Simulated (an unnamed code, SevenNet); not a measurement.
Elastic constant C44 (GPa) of 27 elemental metals, computed with the machine-learned potential SevenNet-l3i5 (trained on PBE and PBE+U data) and with r²SCAN in the unnamed code (plane waves, PAW). The set holds measured phases with no doubt noted on the run or the magnetic state but for the caveats below. 4 more of the class have both values but aren't in it, for one of these reasons: built or high-temperature cells, doubts on the run or the magnetic state, unlike cells, values of zero, layered or molecular crystals. Solids without a value at one level (not run, failed, or a magnetic order lost), or held back for tests, aren't counted.

All rows, in order of the shift (worked out from unrounded values):

```json
[
 {"solid": "bcc Ba", "SevenNet-l3i5": "28.6", "r²SCAN": "9.36", "shift (%)": "-67"},
 {"solid": "hcp Sc", "SevenNet-l3i5": "37.9", "r²SCAN": "23.6", "shift (%)": "-38"},
 {"solid": "fcc Pd", "SevenNet-l3i5": "80.6", "r²SCAN": "60.1", "shift (%)": "-25"},
 {"solid": "fcc Pt", "SevenNet-l3i5": "77.4", "r²SCAN": "58.7", "shift (%)": "-24"},
 {"solid": "fcc Sr", "SevenNet-l3i5": "11.2", "r²SCAN": "8.93", "shift (%)": "-20"},
 {"solid": "fcc Rh", "SevenNet-l3i5": "147", "r²SCAN": "197", "shift (%)": "+34"},
 {"solid": "hcp Zr", "SevenNet-l3i5": "25.5", "r²SCAN": "34.4", "shift (%)": "+35"},
 {"solid": "fcc Cu", "SevenNet-l3i5": "63.0", "r²SCAN": "93.7", "shift (%)": "+49"},
 {"solid": "hcp Y", "SevenNet-l3i5": "15.2", "r²SCAN": "23.3", "shift (%)": "+54"},
 {"solid": "fcc Ag", "SevenNet-l3i5": "29.5", "r²SCAN": "45.7", "shift (%)": "+55"},
 {"solid": "fcc Ca", "SevenNet-l3i5": "10.8", "r²SCAN": "17.4", "shift (%)": "+60"},
 {"solid": "fcc Ir", "SevenNet-l3i5": "162", "r²SCAN": "277", "shift (%)": "+71"},
 {"solid": "hcp Mg", "SevenNet-l3i5": "11.2", "r²SCAN": "22.2", "shift (%)": "+98"},
 {"solid": "body-centred tetragonal In", "SevenNet-l3i5": "1.93", "r²SCAN": "3.92", "shift (%)": "+103"},
 {"solid": "hcp Ti", "SevenNet-l3i5": "24.0", "r²SCAN": "51.7", "shift (%)": "+115"},
 {"solid": "hcp Ru", "SevenNet-l3i5": "89.8", "r²SCAN": "200", "shift (%)": "+123"},
 {"solid": "double-hcp La", "SevenNet-l3i5": "5.43", "r²SCAN": "12.3", "shift (%)": "+126"},
 {"solid": "fcc Al", "SevenNet-l3i5": "15.6", "r²SCAN": "40.4", "shift (%)": "+159"},
 {"solid": "hcp Os", "SevenNet-l3i5": "105", "r²SCAN": "276", "shift (%)": "+162"},
 {"solid": "hcp Be", "SevenNet-l3i5": "66.7", "r²SCAN": "178", "shift (%)": "+166"},
 {"solid": "hcp Tc", "SevenNet-l3i5": "52.5", "r²SCAN": "140", "shift (%)": "+167"},
 {"solid": "fcc Pb", "SevenNet-l3i5": "6.13", "r²SCAN": "17.1", "shift (%)": "+178"},
 {"solid": "hcp Re", "SevenNet-l3i5": "52.0", "r²SCAN": "164", "shift (%)": "+214"},
 {"solid": "fcc Au", "SevenNet-l3i5": "8.58", "r²SCAN": "31.7", "shift (%)": "+269"},
 {"solid": "hcp Zn", "SevenNet-l3i5": "10.5", "r²SCAN": "43.6", "shift (%)": "+313"},
 {"solid": "hcp Cd", "SevenNet-l3i5": "1.94", "r²SCAN": "16.6", "shift (%)": "+756"},
 {"solid": "hcp Tl", "SevenNet-l3i5": "0.73", "r²SCAN": "7.18", "shift (%)": "+883"}
]
```

The shift from SevenNet-l3i5 to r²SCAN has a median of +103 %, and eight in ten lie between -25 % and +287 %; r²SCAN is the larger in 22 of 27. Each level is at its own cell, so the shift holds the change of volume too.

The unnamed code's runs of these crystals have no spin polarisation. Meta-GGA and hybrid levels favour moments, which can bear on fcc Pd, hcp Sc, fcc Pt, hcp Ti, hcp Y, fcc Rh.

Spin–orbit coupling is left out, also for the solids with elements from indium on (body-centred tetragonal In, fcc Pt, hcp Os, bcc Ba, double-hcp La, hcp Tl, fcc Ir, hcp Re, fcc Pb, fcc Au); its size isn't shown.

Each level is taken at its own relaxed cell. The unnamed code's density-functional and Hartree–Fock values are scalar-relativistic unless marked +SOC, with PAW data made under PBE.

The unnamed code is a first-principles code.
